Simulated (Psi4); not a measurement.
# HF/3-21G (sweep point 2) run of C2H7Al (SMILES [CH3][AlH][CH3])

Aim: the vertical ionisation energy of C2H7Al at HF/3-21G (sweep point 2), from 2 runs. 

Program for the calculation: Psi4 1.11.

## (1) Starting point

C2H7Al has 10 atoms, charge 0, and is taken as a singlet. SMILES: `[CH3][AlH][CH3]`. The shape is that of a PBE0-D4/def2-TZVP optimisation.

Bond lengths: C1–Al2 1.954 Å, Al2–C3 1.954 Å, C1–H4 1.095 Å, C1–H5 1.092 Å, C1–H6 1.096 Å, Al2–H7 1.595 Å, C3–H8 1.093 Å, C3–H9 1.095 Å, C3–H10 1.096 Å. Some angles: C1–Al2–C3 121.2°, C1–Al2–H7 120.2°, C3–Al2–H7 118.5°, Al2–C1–H4 111.1°, Al2–C1–H5 113.4°, Al2–C1–H6 110.4°, Al2–C3–H8 113.4°, Al2–C3–H9 111.0°, Al2–C3–H10 110.5°, H4–C1–H5 108.0°.

## (2) A single-point energy at HF/3-21G (sweep point 2)

c2h7al.inp

```
memory 1600 mb

molecule m {
  0 1
  C     -1.219100     0.923600    -0.783300
  Al     0.496800     0.021800    -0.536400
  C      0.903900    -0.949000     1.109700
  H     -2.054000     0.233200    -0.621200
  H     -1.337000     1.368500    -1.773800
  H     -1.340300     1.723700    -0.043600
  H      1.605700     0.078800    -1.681200
  H      0.069000    -0.980000     1.814000
  H      1.201900    -1.980900     0.894300
  H      1.756300    -0.490900     1.624500
  symmetry c1
}

set {
  puream   true
  scf_type pk
}

e, wfn = energy('hf/3-21G', return_wfn=True)
```

Started as:

```
$ psi4 -i c2h7al.inp -o c2h7al.out -n 1
```

c2h7al.out, shortened:

```text
[...]
  Running in c1 symmetry.
[...]
  Nuclear repulsion =   96.450436935966493
[...]
  Multiplicity = 1
[...]
  Nalpha       = 16
  Nbeta        = 16
[...]
    Number of basis functions: 45
[...]
   @RHF iter   1:  -319.87619022305802   -9.83112e-01   8.90436e-03 ADIIS/DIIS
[...]
   @RHF iter   7:  -319.96747528397287   -1.35869e-08   2.82462e-07 DIIS
[...]
    Orbital Energies [Eh]
    ---------------------
    Doubly Occupied:
       1A    -58.043589     2A    -11.127854     3A    -11.127594
       4A     -4.848467     5A     -3.153101     6A     -3.151133
       7A     -3.150273     8A     -0.920814     9A     -0.908628
      10A     -0.543006    11A     -0.534917    12A     -0.531406
      13A     -0.527479    14A     -0.527350    15A     -0.399659
      16A     -0.393276
[...]
  @RHF Final Energy:  -319.96747528397287
   => Energetics <=
    Nuclear Repulsion Energy =             96.4504369359664935
    One-Electron Energy =                -633.0587282234971553
    Two-Electron Energy =                 216.6408160035577168
    Total Energy =                       -319.9674752839729308
[...]
 Multipole Moments:
 ------------------------------------------------------------------------------------
     Multipole            Electronic (a.u.)      Nuclear  (a.u.)        Total (a.u.)
 ------------------------------------------------------------------------------------
 L = 1.  Multiply by 2.5417464519 to convert [e a0] to [Debye]
 Dipole X            :          1.3187591           -1.4775832           -0.1588241
 Dipole Y            :          0.0767945           -0.0876992           -0.0109047
 Dipole Z            :         -1.5271950            1.7012199            0.1740249
 Magnitude           :                                                    0.2358573
[...]
```

Run time: 2.7 s. Hardware: 1 thread of Intel Xeon Platinum 8259CL at 2.50GHz (Skylake/Cascade Lake), shared host; peak memory 0.18 GiB.

## (3) The doublet cation

job.dat

```
memory 1600 MB

molecule system {
  1 2
  C     -1.219100     0.923600    -0.783300
  Al     0.496800     0.021800    -0.536400
  C      0.903900    -0.949000     1.109700
  H     -2.054000     0.233200    -0.621200
  H     -1.337000     1.368500    -1.773800
  H     -1.340300     1.723700    -0.043600
  H      1.605700     0.078800    -1.681200
  H      0.069000    -0.980000     1.814000
  H      1.201900    -1.980900     0.894300
  H      1.756300    -0.490900     1.624500
  symmetry c1
}

set {
  basis     3-21G
  reference uhf
  puream    true
  scf_type  pk
  maxiter   100
}

e = energy("hf")
```

Started as:

```
$ psi4 job.dat job.out -n 1
```

job.out:

```text
[...]
  Running in c1 symmetry.
[...]
  Nuclear repulsion =   96.450436935966493
[...]
  Multiplicity = 2
[...]
  Nalpha       = 16
  Nbeta        = 15
[...]
    Number of basis functions: 45
[...]
   @UHF iter   1:  -319.50468843320755   -6.11610e-01   8.10671e-03 DIIS/ADIIS
[...]
   @UHF iter  14:  -319.60595760165671   -1.36413e-08   4.03111e-07 DIIS
[...]
   @S^2 Observed:                7.852095413E-01
[...]
    Orbital Energies [Eh]
    ---------------------
    Alpha Occupied:
       1A    -58.318316     2A    -11.349572     3A    -11.348702
       4A     -5.121562     5A     -3.429131     6A     -3.423840
       7A     -3.421199     8A     -1.137857     9A     -1.122859
      10A     -0.892203    11A     -0.747431    12A     -0.739500
      13A     -0.735927    14A     -0.730748    15A     -0.692310
      16A     -0.622151
    Alpha Virtual:
      17A     -0.137888    18A     -0.052400    19A     -0.027289
      20A      0.017961    21A      0.070268    22A      0.112860
      23A      0.139953    24A      0.154564    25A      0.158145
[...]
  @UHF Final Energy:  -319.60595760165671
   => Energetics <=
    Nuclear Repulsion Energy =             96.4504369359664935
    One-Electron Energy =                -625.4460738876671257
    Two-Electron Energy =                 209.3896793500438775
    Total Energy =                       -319.6059576016567121
  UHF NO Occupations:
  HONO-2 :   14  A 1.9962860
  HONO-1 :   15  A 1.9863060
[...]
 Multipole Moments:
 ------------------------------------------------------------------------------------
     Multipole            Electronic (a.u.)      Nuclear  (a.u.)        Total (a.u.)
 ------------------------------------------------------------------------------------
 L = 1.  Multiply by 2.5417464519 to convert [e a0] to [Debye]
 Dipole X            :          2.2764792           -1.4775832            0.7988960
 Dipole Y            :          0.1201506           -0.0876992            0.0324514
 Dipole Z            :         -2.5058289            1.7012199           -0.8046090
 Magnitude           :                                                    1.1343207
[...]
```

It took 2.8 s on 1 thread of Intel Xeon Platinum 8259CL at 2.50GHz (Skylake/Cascade Lake), shared host; peak memory 0.19 GiB.

## (4) Outcome

At HF/3-21G (sweep point 2):

```
                                          quantity          value
                      singlet C2H7Al: total energy  -319.96748 Eh
                     singlet C2H7Al: dipole moment         0.60 D
                       singlet C2H7Al: HOMO energy      -10.70 eV
                       singlet C2H7Al: LUMO energy        1.92 eV
                     singlet C2H7Al: HOMO–LUMO gap       12.62 eV
                      doublet cation: total energy  -319.60596 Eh
doublet cation: HOMO energy (highest over α and β)      -15.58 eV
 doublet cation: LUMO energy (lowest over α and β)       -8.85 eV
                              doublet cation: ⟨S²⟩          0.785
vertical ionisation energy (to the doublet cation)       9.837 eV
```

**Reading.** The vertical ionisation energy comes to 9.84 eV (949 kJ/mol). The negative HOMO energy of the first species, 10.70 eV, lies 0.86 eV above that difference.
